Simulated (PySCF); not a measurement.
A series of substituents X on one scaffold: NC-X. Isolated molecules, 0 K electronic values unless said otherwise. One relaxed conformer stands for each flexible species; it need not be the lowest. Strings in code marks are SMILES.

The four lowest singlet excitations (Tamm–Dancoff). Method: PySCF with PBE-D3(BJ)/def2-TZVP // B3LYP-D3(BJ)/def2-TZVP. Excitations are Tamm–Dancoff values on a coarser integration grid. The basis has no diffuse functions, so Rydberg states are missing or too high.

```
state  energy (eV)  wavelength (nm)  oscillator strength
-----  -----------  ---------------  -------------------
S1            5.76              215                0.001
S2            5.76              215                0.030
S3            6.91              180                0.014
S4            7.23              172                0.001
```

Which member gives these states?
A. `N#CC=O`
B. `N#CB(O)O`
C. `C=CC#N`
D. `CN(C)C#N`

D, `CN(C)C#N`
